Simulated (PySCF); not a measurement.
# Dipole moment and polarisability across levels of theory

Species: C₃H₈S₂.
SMILES: `S(C)CCS`

PySCF, dipoles from the SCF density, polarisabilities from static response with core orbitals frozen. The structure is a single PBE0-D3(BJ)/def2-SVP conformer in the gas phase; no vibrational or solvent corrections.

The anisotropy is √(½[(α1 − α2)² + (α2 − α3)² + (α3 − α1)²]).

| level | μ (D) | α (Å³) | anisotropy (Å³) |
| --- | --- | --- | --- |
| LDA/def2-SVPD | 2.614 | 12.63 | 3.16 |
| PBE/def2-SVPD | 2.553 | 12.47 | 3.08 |
| B3LYP/def2-SVPD | 2.507 | 12.10 | 2.77 |
| PBE0/def2-SVPD | 2.589 | 11.96 | 2.73 |
| BHandHLYP/def2-SVPD | 2.542 | 11.65 | 2.50 |
| CAM-B3LYP/def2-SVPD | 2.528 | 11.84 | 2.56 |
| wB97X-D/def2-SVPD | 2.607 | 11.78 | 2.53 |
| LC-wPBE/def2-SVPD | 2.614 | 11.46 | 2.40 |
| HF/def2-SVPD | 2.646 | 11.28 | 2.24 |
| PBE0/6-31G* | 2.706 | 9.48 | 2.77 |
| PBE0/6-31+G* | 2.704 | 10.84 | 2.56 |
| PBE0/def2-SVP | 2.469 | 9.44 | 2.68 |
| PBE0/aug-cc-pVDZ | 2.561 | 12.10 | 2.78 |
| PBE0/def2-TZVP | 2.483 | 11.07 | 2.99 |
| PBE0/def2-TZVPD | 2.510 | 12.18 | 2.80 |

The dipole runs from 2.47 D (PBE0/def2-SVP) to 2.71 D (PBE0/6-31G*). No reference polarisability is at hand; against PBE0 in the largest diffuse basis at hand (def2-TZVPD) the other PBE0 rows deviate by 6-31G* -22%, 6-31+G* -11%, def2-SVP -22%, def2-SVPD -2%, aug-cc-pVDZ -1%, def2-TZVP -9%. In one basis (def2-SVPD) the functionals order the polarisability from HF (lowest) to LDA (highest), a spread of 12%. With PBE0 the polarisability is 9.99 Å³ without diffuse functions (mean of 6-31G*, def2-SVP and def2-TZVP) and 11.77 Å³ with them (mean of 6-31+G*, def2-SVPD, aug-cc-pVDZ and def2-TZVPD).

Run times: 14 timed runs behind this (inputs of 13 atoms) took 9.8 s to 2.5 min of wall time each (median 64 s), on one thread (processor not recorded). Among them: TDDFT PBE0/6-31G*, 9.8 s; TDDFT PBE0/aug-cc-pVDZ, 21 s; TDDFT PBE0/def2-TZVP, 41 s; TDDFT B3LYP/def2-SVPD, 86 s; TDDFT LC-wPBE/def2-SVPD, 1.9 min; TDDFT CAM-B3LYP/def2-SVPD, 2.5 min. This isn't a like-for-like benchmark.
